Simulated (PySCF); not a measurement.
# MgNH2F (SMILES [NH2][Mg][F]) at FNO-CCSD(T)/6-31G (fno threshold 1e-06)

What is the energy difference between two shapes of MgNH2F at FNO-CCSD(T)/6-31G (fno threshold 1e-06)? 

The calculation is run with PySCF 2.14.0.

7 further runs of the same task are left out: 1 that didn't finish, 6 set aside as unsound or not needed.

## Step 1: The system as given

MgNH2F: 5 atoms, total charge 0, spin state singlet. SMILES: `[NH2][Mg][F]`. The shape is that of a PBE0-D4/def2-TZVP optimisation.

Bond lengths: N1–Mg2 1.876 Å, Mg2–F3 1.755 Å, N1–H4 1.009 Å, N1–H5 1.009 Å. Angles: N1–Mg2–F3 180.0°, Mg2–N1–H4 126.3°, Mg2–N1–H5 126.3°, H4–N1–H5 107.3°.

## Step 2: The energy at FNO-CCSD(T)/6-31G (fno threshold 1e-06)

The input, input.py:

```python
from pyscf import gto, scf, cc

system = gto.M(
    atom='''
N     -0.550500     0.605900    -0.218900
Mg     0.668100    -0.744500     0.240100
F      1.808300    -2.007900     0.669400
H     -0.549300     1.554100     0.125000
H     -1.326800     0.518800    -0.857000
''',
    charge=0,
    basis='6-31g',
    max_memory=1860,
    verbose=3,
    cart=True,
    spin=0,
)

mf = scf.RHF(system)
mf.kernel()

mycc = cc.FNOCCSD(mf, thresh=1e-06)
mycc.kernel()
e_t = mycc.ccsd_t()
e_tot = mycc.e_tot + mycc.delta_emp2 + e_t
print('E = %.10f Eh' % e_tot)
mf.analyze()
```

Started as:

```
$ OMP_NUM_THREADS=1 python input.py
```

Output:

```text
converged SCF energy = -354.684890641179
<class 'pyscf.cc.ccsd.CCSD'> does not have attributes  delta_emp2
E(FNO-CCSD) = -354.9529017267553  E_corr = -0.2680110855758274
E(FNO-CCSD+delta-MP2) = -354.9529017023874  E_corr = -0.2680110612079305
CCSD(T) correction = -0.00357793895545408
E = -354.9564796413 Eh
**** MO energy ****
MO #1   energy= -49.0264720232596  occ= 2
MO #2   energy= -26.1623109874134  occ= 2
MO #3   energy= -15.4953116125975  occ= 2
MO #4   energy= -3.78065008064642  occ= 2
MO #5   energy= -2.30242770981307  occ= 2
MO #6   energy= -2.30172113260193  occ= 2
MO #7   energy= -2.30073932255595  occ= 2
MO #8   energy= -1.43483279313059  occ= 2
MO #9   energy= -1.06251245279271  occ= 2
MO #10  energy= -0.595136224576348 occ= 2
MO #11  energy= -0.548763892083529 occ= 2
MO #12  energy= -0.52759489040242  occ= 2
MO #13  energy= -0.526881600365148 occ= 2
MO #14  energy= -0.49118085475511  occ= 2
MO #15  energy= -0.359156670671104 occ= 2
MO #16  energy= 0.0465534609537173 occ= 0
MO #17  energy= 0.0737889827066347 occ= 0
MO #18  energy= 0.0894039046121242 occ= 0
MO #19  energy= 0.147982265296873  occ= 0
MO #20  energy= 0.264290662630507  occ= 0
MO #21  energy= 0.280461083343717  occ= 0
MO #22  energy= 0.295519477462686  occ= 0
MO #23  energy= 0.326627180738208  occ= 0
MO #24  energy= 0.36858344553556   occ= 0
MO #25  energy= 0.571523606748662  occ= 0
MO #26  energy= 1.01387510397965   occ= 0
MO #27  energy= 1.0303845322595    occ= 0
MO #28  energy= 1.18101945322985   occ= 0
MO #29  energy= 1.28266458897988   occ= 0
MO #30  energy= 1.28755960290877   occ= 0
MO #31  energy= 1.50277279216827   occ= 0
MO #32  energy= 1.62458399254881   occ= 0
MO #33  energy= 1.63399241246273   occ= 0
MO #34  energy= 1.74738770438612   occ= 0
MO #35  energy= 2.2919148608212    occ= 0
 ** Mulliken atomic charges  **
charge of    0N =     -1.11948
charge of    1Mg =      1.56679
charge of    2F =     -0.84282
charge of    3H =      0.19776
charge of    4H =      0.19776
Dipole moment(X, Y, Z, Debye): -1.66978,  1.85379, -0.63226
```

Wall time 1.9 s (1 thread of Intel Xeon Platinum 8488C (Sapphire Rapids), shared host); peak memory 0.14 GiB.

## Step 3: The distorted shape, same level

The input, input.py:

```python
from pyscf import gto, scf, cc

molecule = gto.Mole()
molecule.atom = '''
N
Mg 1 2.015066
F 2 1.679774 1 167.58952
H 1 0.911681 2 127.17597 3 -17.05419
H 1 1.216188 4 129.0275 2 151.81559
'''
molecule.max_memory = 1860
molecule.basis = '6-31g'
molecule.cart = True
molecule.verbose = 3
molecule.charge = 0
molecule.build()

mf = scf.RHF(molecule)
mf.kernel()

mycc = cc.FNOCCSD(mf, thresh=1e-06)
mycc.kernel()
e_t = mycc.ccsd_t()
e_tot = mycc.e_tot + mycc.delta_emp2 + e_t
print('E(%s) = %.9f' % ('FNO-CCSD(T)', e_tot))
dip = mf.dip_moment()
pop, q = mf.mulliken_pop()
```

Started as:

```
$ OMP_NUM_THREADS=1 python input.py
```

Output:

```text
converged SCF energy = -354.622642856924
<class 'pyscf.cc.ccsd.CCSD'> does not have attributes  delta_emp2
E(FNO-CCSD) = -354.8969224536444  E_corr = -0.2742795967203582
E(FNO-CCSD+delta-MP2) = -354.8969224682048  E_corr = -0.2742796112806976
CCSD(T) correction = -0.00416989539079938
E(FNO-CCSD(T)) = -354.901092364
Dipole moment(X, Y, Z, Debye): -1.30942, -0.59754, -1.77416
 ** Mulliken pop  **
pop of  0  N 1s           1.99757
pop of  0  N 2s           0.72776
pop of  0  N 3s           0.94119
pop of  0  N 2px          0.80194
pop of  0  N 2py          0.93535
pop of  0  N 2pz          0.64624
pop of  0  N 3px          0.68241
pop of  0  N 3py          0.94031
pop of  0  N 3pz          0.50561
pop of  1 Mg 1s           1.99984
pop of  1 Mg 2s           1.99953
pop of  1 Mg 3s           0.24134
pop of  1 Mg 4s           0.01730
pop of  1 Mg 2px          1.99730
pop of  1 Mg 2py          1.99134
pop of  1 Mg 2pz          1.99092
pop of  1 Mg 3px          0.17088
pop of  1 Mg 3py          0.09795
pop of  1 Mg 3pz          0.06191
pop of  1 Mg 4px          0.01444
pop of  1 Mg 4py          0.05578
pop of  1 Mg 4pz          0.01866
pop of  2  F 1s           1.99777
pop of  2  F 2s           0.90441
pop of  2  F 3s           1.09078
pop of  2  F 2px          1.08554
pop of  2  F 2py          1.10750
pop of  2  F 2pz          1.10041
pop of  2  F 3px          0.79926
pop of  2  F 3py          0.83876
pop of  2  F 3pz          0.83412
pop of  3  H 1s           0.55755
pop of  3  H 2s           0.11384
pop of  4  H 1s           0.41814
pop of  4  H 2s           0.31633
 ** Mulliken atomic charges  **
charge of    0N =     -1.17839
charge of    1Mg =      1.34282
charge of    2F =     -0.75857
charge of    3H =      0.32861
charge of    4H =      0.26553
```

It took 2.5 s on 1 thread of Intel Xeon Platinum 8488C (Sapphire Rapids), shared host; peak memory 0.14 GiB.

## Step 4: Outcome

Level: FNO-CCSD(T)/6-31G (fno threshold 1e-06).

```
                                              quantity          value
                             first shape: total energy  -354.95648 Eh
     first shape: dipole moment (Hartree–Fock density)         2.57 D
      first shape: HOMO energy (Hartree–Fock orbitals)       -9.77 eV
      first shape: LUMO energy (Hartree–Fock orbitals)        1.27 eV
    first shape: HOMO–LUMO gap (Hartree–Fock orbitals)       11.04 eV
                       first shape: correlation energy     -271.6 mEh
                           first shape: (T) correction      -3.58 mEh
                            first shape: T1 diagnostic          0.013
                         distorted shape: total energy  -354.90109 Eh
 distorted shape: dipole moment (Hartree–Fock density)         2.28 D
  distorted shape: HOMO energy (Hartree–Fock orbitals)       -9.53 eV
  distorted shape: LUMO energy (Hartree–Fock orbitals)        0.82 eV
distorted shape: HOMO–LUMO gap (Hartree–Fock orbitals)       10.35 eV
                   distorted shape: correlation energy     -278.4 mEh
                       distorted shape: (T) correction      -4.17 mEh
                        distorted shape: T1 diagnostic          0.015
                energy change with the atoms displaced       1.507 eV
```

What this shows: With the atoms displaced the energy rises by 1.51 eV (145 kJ/mol). The first shape isn't relaxed at this level, so the change isn't measured from a minimum. The triples (first shape) make up 1.3 % of the correlation energy. Mulliken charges (distorted shape) of the mean-field density run from -1.18 on N1 to +1.34 on Mg2; they depend strongly on the basis. The triples (distorted shape) make up 1.5 % of the correlation energy.
